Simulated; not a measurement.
Pulling on the S1–H2 bond and 1 like it together in H2S (SMILES S) (multiplicity 1 held, fragments rigid). Energies count from the point at 1.343 Å.
Geometry at that point (charge 0, multiplicity 1):
| atom | x (Å) | y (Å) | z (Å) |
|---|---|---|---|
| S | -0.0004 | 0.1031 | 0.0000 |
| H | -0.9673 | -0.8283 | 0.0000 |
| H | 0.9732 | -0.8214 | 0.0000 |

Signs of static correlation in cc-pV(D+d)Z, from runs.

```
R (Å)  T1 of restricted CCSD  ⟨S²⟩ of UHF  largest double amplitude of restricted CCSD
-----  ---------------------  -----------  -------------------------------------------
1.074                  0.007        0.000                                        0.049
1.208                  0.007        0.000                                        0.049
1.343                  0.008        0.000                                        0.053
1.477                  0.009        0.000                                        0.059
1.611                  0.011        0.000                                        0.076
1.813                  0.015        0.201                                        0.108
2.014                    [?]        1.078                                        0.147
2.350                  0.028        1.677                                        0.235
2.685                  0.036        1.884                                        0.358
3.088                  0.053        1.970                                          [?]
3.625                  0.052        2.000                                        0.659
4.296                  0.052        2.007                                        0.730
```

**Question.** Fill in the missing entries.

**Answer.** 
- 2.014, T1 of restricted CCSD: 0.019
- 3.088, largest double amplitude of restricted CCSD: 0.515

Doubts at one or more of the structures used: a restricted determinant that unrestricted orbitals would lower (R-CCSD(T)/cc-pV(D+d)Z); other coupled-cluster roots lie near (R-CCSD(T)/cc-pV(D+d)Z); T1 above 0.05 (R-CCSD(T)/cc-pV(D+d)Z, U-CCSD(T)/cc-pV(D+d)Z); a spin-contaminated determinant (U-CCSD(T)/cc-pV(D+d)Z); the program's own flag: large difference (U-CCSD(T)/cc-pV(D+d)Z).
